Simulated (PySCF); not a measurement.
# doublet [C4H4N2]+ at 6 levels

Aim: a comparison of 6 runs (UHF/STO-3G, UHF/3-21G, UB3LYP/6-31G*, U-wB97M-V/def2-SVP, UB2PLYP/def2-SVP, USCS-MP2/def2-SVP) of doublet [C4H4N2]+. Input form: a Python script.

The calculation is run with PySCF 2.14.0.

1 further run of the same task is left out (set aside as unsound or not needed).

## Step 1: Starting point

[C4H4N2]+: 10 atoms, total charge +1, spin state doublet. As SMILES of the parent species, `c1ccnnc1`. The coordinates come from a GFN2-xTB relaxation. That shape belongs to the parent species and isn't relaxed for this state.

Bond lengths: C1–C2 1.381 Å, C2–C3 1.394 Å, C3–N4 1.319 Å, N4–N5 1.299 Å, C1–C6 1.394 Å, N5–C6 1.318 Å, C1–H7 1.080 Å, C2–H8 1.080 Å, C3–H9 1.081 Å, C6–H10 1.081 Å. Some angles: C1–C2–C3 116.7°, C2–C1–C6 116.7°, C2–C3–N4 122.8°, C3–N4–N5 120.4°, N4–N5–C6 120.4°, C1–C6–N5 122.8°, C1–C2–H8 122.0°, C3–C2–H8 121.2°, C2–C1–H7 122.0°, C6–C1–H7 121.2°. A long bond or contact: C3–C6 2.635 Å.

## Step 2: The energy at UHF/STO-3G (run 1)

The input, run.py:

```python
from pyscf import gto, scf

mol = gto.M(
    atom='''
C      1.523308    -0.569242    -1.184934
C      0.182396    -1.909115     0.607793
C     -1.736091    -0.613953     1.865632
N     -2.284093     1.772525     1.402290
N     -1.023249     3.032670    -0.284045
C      0.821048     1.942922    -1.556227
H      3.044311    -1.411833    -2.252346
H      0.588102    -3.864849     1.025063
H     -2.885253    -1.513746     3.294397
H      1.769521     3.134621    -2.917624
''',
    basis='sto-3g',
    verbose=3,
    max_memory=1860,
    spin=1,
    charge=1,
    unit='bohr',
)

mf = scf.UHF(mol)
mf.conv_tol = 1e-10
mf.kernel()
if not mf.converged:
    mf = mf.newton().run(mf.mo_coeff, mf.mo_occ)

etot = mf.e_tot
print('E(%s) = %.9f' % ('HF', etot))
```

Run with:

```sh
OMP_NUM_THREADS=1 python run.py
```

Output:

```text
converged SCF energy = -259.105780858351  <S^2> = 0.78552625  2S+1 = 2.0352162
E(HF) = -259.105780858
```

It took 0.79 s on 1 thread of Arm Neoverse V2, shared host; peak memory 0.1 GiB.

## Step 3: The energy at UHF/3-21G (run 2)

The input, input.py:

```python
from pyscf import gto

system = gto.M(
    atom='''
C      1.523308    -0.569242    -1.184934
C      0.182396    -1.909115     0.607793
C     -1.736091    -0.613953     1.865632
N     -2.284093     1.772525     1.402290
N     -1.023249     3.032670    -0.284045
C      0.821048     1.942922    -1.556227
H      3.044311    -1.411833    -2.252346
H      0.588102    -3.864849     1.025063
H     -2.885253    -1.513746     3.294397
H      1.769521     3.134621    -2.917624
''',
    spin=1,
    max_memory=1860,
    charge=1,
    verbose=3,
    basis='3-21g',
    unit='bohr',
)

hf = system.UHF()
hf.conv_tol = 1e-10
hf.kernel()
if not hf.converged:
    hf = hf.newton().run(hf.mo_coeff, hf.mo_occ)

e_final = hf.e_tot
print('E(%s) = %.9f' % ('HF', e_final))
```

Run with:

```sh
OMP_NUM_THREADS=1 python input.py
```

Output:

```text
converged SCF energy = -260.849644079011  <S^2> = 0.80688335  2S+1 = 2.0560966
E(HF) = -260.849644079
```

It took 1.5 s on 1 thread of Arm Neoverse V2, shared host; peak memory 0.13 GiB.

Run 3 isn't shown in full; the table further down has it.

## Step 4: A single-point energy at U-wB97M-V/def2-SVP (run 4)

The input, run.py:

```python
from pyscf import gto, dft

mol = gto.M(
    atom='''
C        0.806100      -0.301230      -0.627040
C        0.096520      -1.010260       0.321630
C       -0.918700      -0.324890       0.987250
N       -1.208690       0.937980       0.742060
N       -0.541480       1.604820      -0.150310
C        0.434480       1.028150      -0.823520
H        1.610980      -0.747110      -1.191890
H        0.311210      -2.045190       0.542440
H       -1.526810      -0.801040       1.743320
H        0.936390       1.658770      -1.543940
''',
    spin=1,
    max_memory=1860,
    basis='def2-svp',
    verbose=3,
    charge=1,
)

mf = dft.UKS(mol)
mf.xc = 'wb97m-v'
mf.grids.level = 5
mf.nlcgrids.level = 1
mf.conv_tol = 1e-10
mf.kernel()
if not mf.converged:
    mf = mf.newton().run(mf.mo_coeff, mf.mo_occ)

e_final = mf.e_tot
print('E = %.10f Eh' % e_final)
```

Run with:

```sh
OMP_NUM_THREADS=1 python run.py
```

Output:

```text
WARN: HOMO -0.236605040766888 >= LUMO -0.236605040766887

converged SCF energy = -263.662929837997  <S^2> = 0.75638483  2S+1 = 2.0063747
E = -263.6629298380 Eh
```

Run time: 4.1 min. Hardware: 1 thread of Arm Neoverse V2, shared host; peak memory 0.6 GiB.

Run 5 isn't shown in full; the table further down has it.

## Step 5: A single-point energy at USCS-MP2/def2-SVP (run 6)

The input, run.py:

```python
from pyscf import gto, mp

molecule = gto.Mole()
molecule.atom = [
    ('C', (0.806100, -0.301230, -0.627040)),
    ('C', (0.096520, -1.010260, 0.321630)),
    ('C', (-0.918700, -0.324890, 0.987250)),
    ('N', (-1.208690, 0.937980, 0.742060)),
    ('N', (-0.541480, 1.604820, -0.150310)),
    ('C', (0.434480, 1.028150, -0.823520)),
    ('H', (1.610980, -0.747110, -1.191890)),
    ('H', (0.311210, -2.045190, 0.542440)),
    ('H', (-1.526810, -0.801040, 1.743320)),
    ('H', (0.936390, 1.658770, -1.543940)),
]
molecule.basis = 'def2-svp'
molecule.verbose = 4
molecule.charge = 1
molecule.max_memory = 1860
molecule.spin = 1
molecule.build()

hf = molecule.UHF()
hf.conv_tol = 1e-10
hf.kernel()
if not hf.converged:
    hf = hf.newton().run(hf.mo_coeff, hf.mo_occ)

pt = mp.MP2(hf, frozen=6).run()
e_final = hf.e_tot + 1.2 * pt.e_corr_os + pt.e_corr_ss / 3
print(f'total energy: {e_final:.8f} hartree')
```

Run with:

```sh
OMP_NUM_THREADS=1 python run.py
```

Output:

```text
PySCF version 2.14.0

[... 154 lines left out ...]
converged SCF energy = -262.136204788571  <S^2> = 0.82475313  2S+1 = 2.073406
[... 1 line left out ...]
******** <class 'pyscf.mp.ump2.UMP2'> ********
nocc = (np.int64(15), np.int64(14)), nmo = (98, 98)
frozen orbitals 6
E(UMP2) = -262.963436287688  E_corr = -0.827231499116245
E(SCS-UMP2) = -262.933766789913  E_corr = -0.79756200134155
E_corr(same-spin) = -0.225133612613013
E_corr(oppo-spin) = -0.602097886503232
total energy: -262.93376679 hartree
```

Run time: 6.9 s. Hardware: 1 thread of Arm Neoverse V2, shared host; peak memory 0.31 GiB.

## Step 6: The series

| run | level | integration grid | nlc grid | energy (Eh) | HOMO energy (eV) | LUMO energy (eV) | ⟨S²⟩ | wall time |
| --- | --- | --- | --- | --- | --- | --- | --- | --- |
| 1 | UHF/STO-3G | – | – | -259.105781 | -16.70 | -5.02 | 0.786 | 0.79 s |
| 2 | UHF/3-21G | – | – | -260.849644 | -17.62 | -6.31 | 0.807 | 1.5 s |
| 3 | UB3LYP/6-31G* (spherical functions) | 5 | – | -263.961632 | -14.76 | -11.21 | 0.756 | 50 s |
| 4 | U-wB97M-V/def2-SVP | 5 | 1 | -263.662930 | -17.35 | -8.84 | 0.756 | 4.1 min |
| 5 | UB2PLYP/def2-SVP | 5 | – | -263.497857 | -15.97 | -9.31 | 0.766 | 70 s |
| 6 | USCS-MP2/def2-SVP | – | – | -262.933767 | -17.38 | -6.26 | 0.825 | 6.9 s |

## Step 7: Summary of results

```
                                                         quantity          value
                                              run 6: total energy  -262.93377 Eh
run 6: HOMO energy (Hartree–Fock orbitals) (highest over α and β)      -17.38 eV
 run 6: LUMO energy (Hartree–Fock orbitals) (lowest over α and β)       -6.26 eV
               run 6: correlation energy (6 core orbitals frozen)     -797.6 mEh
                         run 6: ⟨S²⟩ of the reference determinant          0.825
```

Totals of different functionals can't be ranked against each other. In run 1 the basis is minimal, so the values are rough. All runs together took 6.2 min, the longest 4.1 min.
